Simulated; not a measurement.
Wall time of one geometry of benzene (C6H6) on 1 x GB200 with 34 host threads. Gaussian bases, the program's default integral fits, an otherwise idle machine; small jobs can leave threads idle, and fixed overheads make up much of the shortest times, so ratios between them understate how the methods' costs differ in larger molecules. Runs that failed, didn't converge or took under half a second are not listed.

Q: Which of B2PLYP/def2-TZVPD (energy), B3LYP/def2-TZVPD (energy and forces), CCSD(T)/cc-pVDZ (energy), CCSD(T)/cc-pVQZ (energy), CCSD(T)/cc-pVTZ (energy), CCSD/cc-pVDZ (energy), CCSD/cc-pVTZ (energy), HF/def2-TZVPD (energy and forces), HSE06/def2-TZVPD (energy and forces), MP2/cc-pVDZ (energy), PBE/def2-TZVPD (energy and forces), PBE0/6-31G* (energy and forces), PBE0/STO-3G (energy and forces), PBE0/cc-pVQZ (energy and forces), PBE0/def2-SVP (energy and forces), PBE0/def2-TZVP (energy and forces), PBE0/def2-TZVPD (energy and forces), RI-MP2/cc-pVTZ (energy), RPA@PBE/cc-pVTZ (energy), SVWN5/def2-TZVPD (energy and forces), r2SCAN/def2-TZVPD (energy and forces), wB97M-V/def2-TZVPD (energy and forces), wB97X-V/def2-TZVPD (energy and forces) take over three times as long as the quickest?

A: CCSD(T)/cc-pVQZ (energy).

```tsv
level/basis	basis functions	asked for	time
MP2/cc-pVDZ	114	energy	0.72 s
RI-MP2/cc-pVTZ	264	energy	0.73 s
PBE0/STO-3G	36	energy and forces	0.73 s
PBE0/def2-SVP	114	energy and forces	0.74 s
PBE0/6-31G*	102	energy and forces	0.78 s
SVWN5/def2-TZVPD	276	energy and forces	0.83 s
PBE/def2-TZVPD	276	energy and forces	0.85 s
PBE0/def2-TZVP	222	energy and forces	0.87 s
PBE0/def2-TZVPD	276	energy and forces	0.88 s
HF/def2-TZVPD	276	energy and forces	0.89 s
CCSD/cc-pVDZ	114	energy	0.91 s
B3LYP/def2-TZVPD	276	energy and forces	0.92 s
r2SCAN/def2-TZVPD	276	energy and forces	0.93 s
B2PLYP/def2-TZVPD	276	energy	0.93 s
RPA@PBE/cc-pVTZ	264	energy	0.94 s
CCSD(T)/cc-pVDZ	114	energy	0.96 s
HSE06/def2-TZVPD	276	energy and forces	0.99 s
wB97X-V/def2-TZVPD	276	energy and forces	1.1 s
wB97M-V/def2-TZVPD	276	energy and forces	1.1 s
PBE0/cc-pVQZ	510	energy and forces	1.1 s
CCSD/cc-pVTZ	264	energy	1.1 s
CCSD(T)/cc-pVTZ	264	energy	1.5 s
CCSD(T)/cc-pVQZ	510	energy	4.0 s
```
